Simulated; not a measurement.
Elastic constant C33 (GPa) of solids drawn from the class of oxides, at two levels: r²SCAN (plane waves, PAW), and HSE06 (PAW).

```tsv
solid	r²SCAN	HSE06	shift (%)
rutile TiO2	517	541	+4.6
stishovite (SiO2)	766	780	+1.8
rutile SnO2	438	454	+3.7
α-quartz (SiO2)	106	94.0	-11.3
corundum (α-Al2O3)	505	504	-0.2
anatase TiO2 (metastable phase)	209	228	+9.1
```

The shifts run from -11.3 % to +9.1 %, with a median of +2.7 %.

Of 6 rows, HSE06 is the larger in 4 and the smaller in 2.

The program's runs of these crystals have no spin polarisation.

Spin–orbit coupling is left out, also for the solids with elements from indium on (rutile SnO2); its size isn't shown.

Each level is taken at its own relaxed cell. The program's density-functional and Hartree–Fock values are scalar-relativistic unless marked +SOC, with PAW data made under PBE.
